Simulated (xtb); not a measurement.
CH5S, charge +2, doublet, geometry from GFN2-xTB of the parent state (a state made from the parent by changing its charge; the spin is typed, not shown lowest).

xtb was given this input:
```
$ xtb mol.xyz --gfn 2 --chrg 2 --uhf 1 --json

# file mol.xyz
7

C     -0.03747748     1.18530286    -0.11525700
S     -0.02095352    -0.61772925     0.15157957
H      1.25160297    -0.85395482    -0.24996242
H     -1.06827047     1.52354437    -0.03438541
H      0.54627907     1.64404919     0.67989192
H      0.37245221     1.44603148    -1.08584758
H     -0.54194256    -0.98781933    -1.04342765
```

What does this run give for the partial charges in atom order, total energy?


| Quantity | Value |
|---|---|
| partial charges in atom order | C1 -0.18, S2 0.70, H3 0.30, H4 0.27, H5 0.27, H6 0.34, H7 0.30 |
| total energy | -6.6441 Eh |
